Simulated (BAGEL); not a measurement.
# C2H5B− (SMILES [BH2-]C=C) at ROHF/6-31G(d) (density fitting with qzvpp-jkfit, spherical functions)

What is the energy change on altering one bond length of C2H5B− at ROHF/6-31G* (density fitting with qzvpp-jkfit, spherical functions)? 

Program for the calculation: BAGEL 1.2.2.

4 further runs of the same task are left out: 3 that didn't finish, 1 set aside as unsound or not needed.

**1. The structure to begin with**

The species is C2H5B− (8 atoms), meant as a doublet with charge -1. SMILES: `[BH2-]C=C`. Geometry: relaxed at GFN2-xTB.

Bond lengths: B1–C2 1.488 Å, C2–C3 1.392 Å, B1–H4 1.207 Å, B1–H5 1.213 Å, C2–H6 1.102 Å, C3–H7 1.088 Å, C3–H8 1.083 Å. Angles: B1–C2–C3 128.9°, B1–C2–H6 118.3°, C3–C2–H6 112.7°, C2–B1–H4 123.0°, C2–B1–H5 121.0°, C2–C3–H7 123.1°, C2–C3–H8 121.5°, H4–B1–H5 116.0°, H7–C3–H8 115.4°.

**2. A single-point energy at ROHF/6-31G(d) (density fitting with qzvpp-jkfit, spherical functions)**

File hf.json:

```json
{ "bagel" : [

{
  "title" : "molecule",
  "basis" : "6-31gs.json",
  "df_basis" : "qzvpp-jkfit",
  "angstrom" : "true",
  "geometry" : [
    { "atom" : "B", "xyz" : [   -0.810130,    0.809440,   -0.644060 ] },
    { "atom" : "C", "xyz" : [    0.290240,    0.287490,    0.210610 ] },
    { "atom" : "C", "xyz" : [    0.619240,   -1.032740,    0.503540 ] },
    { "atom" : "H", "xyz" : [   -1.593090,    0.092380,   -1.217680 ] },
    { "atom" : "H", "xyz" : [   -0.968170,    2.001440,   -0.801120 ] },
    { "atom" : "H", "xyz" : [    0.963120,    1.012180,    0.697910 ] },
    { "atom" : "H", "xyz" : [    1.449170,   -1.309590,    1.150630 ] },
    { "atom" : "H", "xyz" : [    0.049630,   -1.860600,    0.100170 ] }
  ]
},
{
  "title" : "rohf",
  "charge" : -1,
  "nopen" : 1
},
{
  "title" : "print",
  "file" : "orbitals.molden",
  "orbitals" : "true"
}

]}
```

The basis set 6-31G* is read from a file made from the Basis Set Exchange's data (not shown).

Launch:

```console
$ BAGEL_NUM_THREADS=1 BAGEL hf.json > hf.out
```

Standard output:

```text
* using 1 threads per process

  ===============================================================
  ===============================================================

  *** Geometry ***

  { "atom" : "B", "xyz" : [     -1.530924,      1.529620,     -1.217097 ] },
  { "atom" : "C", "xyz" : [      0.548474,      0.543277,      0.397995 ] },
  { "atom" : "C", "xyz" : [      1.170194,     -1.951596,      0.951553 ] },
  { "atom" : "H", "xyz" : [     -3.010504,      0.174573,     -2.301082 ] },
  { "atom" : "H", "xyz" : [     -1.829576,      3.782173,     -1.513897 ] },
  { "atom" : "H", "xyz" : [      1.820033,      1.912743,      1.318859 ] },
  { "atom" : "H", "xyz" : [      2.738534,     -2.474766,      2.174376 ] },
  { "atom" : "H", "xyz" : [      0.093787,     -3.516024,      0.189294 ] },

  Number of auxiliary basis functions:      315

  Since a DF basis is specified, we compute 2- and 3-index integrals:
    o Being stored without compression. Storage requirement is 0.007 GB

  Number of basis functions:       52
  Number of electrons      :       22

    * METHOD: MOLECULE                             0.05

  *** Open-shell HF ***

  === Nuclear Repulsion ===
    57.3119937194

      * DIIS with orbital gradients will be used.

  === ROHF iteration (6-31gs.json) ===
      0       -103.10616579          0.04709076           0.01
      1       -103.21593064          0.01955182           0.01
      2       -103.23193724          0.00959174           0.01
      3       -103.23648573          0.00122500           0.01
      4       -103.23660588          0.00032555           0.01
      5       -103.23663185          0.00023310           0.01
      6       -103.23667336          0.00019006           0.01
      7       -103.23671372          0.00014969           0.01
      8       -103.23674728          0.00008821           0.01
      9       -103.23675845          0.00003155           0.01
     10       -103.23675510          0.00001463           0.01
     11       -103.23675507          0.00000450           0.01
     12       -103.23675436          0.00000133           0.01
     13       -103.23675440          0.00000043           0.01
     14       -103.23675436          0.00000022           0.01
     15       -103.23675437          0.00000006           0.01
     16       -103.23675436          0.00000002           0.01
     17       -103.23675436          0.00000001           0.01
     18       -103.23675436          0.00000001           0.01
    * SCF iteration converged.

    * S^2 (ROHF) is 0.7500

    * Permanent dipole moment:
           (   -0.762664,     0.541679,    -0.601379) a.u.

    * METHOD: ROHF                                 0.24

    * METHOD: PRINT                                0.00

  ===============================================================
```

Wall time 0.46 s (1 thread of AMD EPYC 9R45 (Zen 5), shared host).

**3. The distorted shape at the same level**

File hf.json:

```json
{ "bagel": [

{
  "title": "molecule",
  "basis": "6-31gs.json",
  "df_basis": "qzvpp-jkfit",
  "angstrom": true,
  "geometry": [
    { "atom": "B", "xyz": [      -0.934606,       0.850963,      -0.741113 ] },
    { "atom": "C", "xyz": [       0.165764,       0.329013,       0.113557 ] },
    { "atom": "C", "xyz": [       0.494764,      -0.991217,       0.406487 ] },
    { "atom": "H", "xyz": [      -1.717566,       0.133903,      -1.314733 ] },
    { "atom": "H", "xyz": [      -1.092646,       2.042963,      -0.898173 ] },
    { "atom": "H", "xyz": [       0.838644,       1.053703,       0.600857 ] },
    { "atom": "H", "xyz": [       1.449170,      -1.309590,       1.150630 ] },
    { "atom": "H", "xyz": [      -0.074846,      -1.819077,       0.003117 ] }
  ]
},

{ "title": "rohf", "charge": -1, "nopen": 1 },

{ "title": "print", "file": "orbitals.molden", "orbitals": true }

]}
```

The basis set 6-31G* is read from a file made from the Basis Set Exchange's data (not shown).

Launch:

```console
$ BAGEL_NUM_THREADS=1 BAGEL hf.json > hf.out
```

Standard output:

```text
* using 1 threads per process

  ===============================================================
  ===============================================================

  *** Geometry ***

  { "atom" : "B", "xyz" : [     -1.766149,      1.608087,     -1.400501 ] },
  { "atom" : "C", "xyz" : [      0.313249,      0.621744,      0.214592 ] },
  { "atom" : "C", "xyz" : [      0.934968,     -1.873129,      0.768149 ] },
  { "atom" : "H", "xyz" : [     -3.245729,      0.253040,     -2.484485 ] },
  { "atom" : "H", "xyz" : [     -2.064802,      3.860641,     -1.697301 ] },
  { "atom" : "H", "xyz" : [      1.584807,      1.991210,      1.135455 ] },
  { "atom" : "H", "xyz" : [      2.738534,     -2.474766,      2.174376 ] },
  { "atom" : "H", "xyz" : [     -0.141438,     -3.437557,      0.005890 ] },

  Number of auxiliary basis functions:      315

  Since a DF basis is specified, we compute 2- and 3-index integrals:
    o Being stored without compression. Storage requirement is 0.007 GB

  Number of basis functions:       52
  Number of electrons      :       22

    * METHOD: MOLECULE                             0.05

  *** Open-shell HF ***

  === Nuclear Repulsion ===
    56.7775695134

      * DIIS with orbital gradients will be used.

  === ROHF iteration (6-31gs.json) ===
      0       -103.08870165          0.04768823           0.01
      1       -103.20017961          0.02013307           0.01
      2       -103.21726412          0.01012962           0.01
      3       -103.22230216          0.00127968           0.01
      4       -103.22243792          0.00037036           0.01
      5       -103.22246426          0.00023885           0.01
      6       -103.22250123          0.00019442           0.01
      7       -103.22253177          0.00016179           0.01
      8       -103.22256824          0.00010125           0.01
      9       -103.22258494          0.00005401           0.01
     10       -103.22258529          0.00002529           0.01
     11       -103.22258315          0.00001096           0.01
     12       -103.22258340          0.00000319           0.01
     13       -103.22258288          0.00000134           0.01
     14       -103.22258290          0.00000064           0.01
     15       -103.22258288          0.00000028           0.01
     16       -103.22258287          0.00000013           0.01
     17       -103.22258286          0.00000006           0.01
     18       -103.22258286          0.00000004           0.01
     19       -103.22258286          0.00000002           0.01
     20       -103.22258286          0.00000001           0.01
     21       -103.22258286          0.00000000           0.01
    * SCF iteration converged.

    * S^2 (ROHF) is 0.7500

    * Permanent dipole moment:
           (   -0.670591,     0.486533,    -0.529193) a.u.

    * METHOD: ROHF                                 0.30

    * METHOD: PRINT                                0.00

  ===============================================================
```

It took 0.52 s on 1 thread of AMD EPYC 9R45 (Zen 5), shared host.

**4. Results**

At ROHF/6-31G* (density fitting with qzvpp-jkfit, spherical functions):

```
                                                         quantity          value
                                        first shape: total energy  -103.23675 Eh
                                                first shape: ⟨S²⟩          0.750
                                    distorted shape: total energy  -103.22258 Eh
                                            distorted shape: ⟨S²⟩          0.750
energy change with the C3–H7 bond stretched from 1.088 to 1.251 Å       0.386 eV
```

**Reading.** With the C3–H7 bond stretched from 1.088 to 1.251 Å the energy rises by 0.39 eV (37.2 kJ/mol). The first shape isn't relaxed at this level, so the change isn't measured from a minimum.
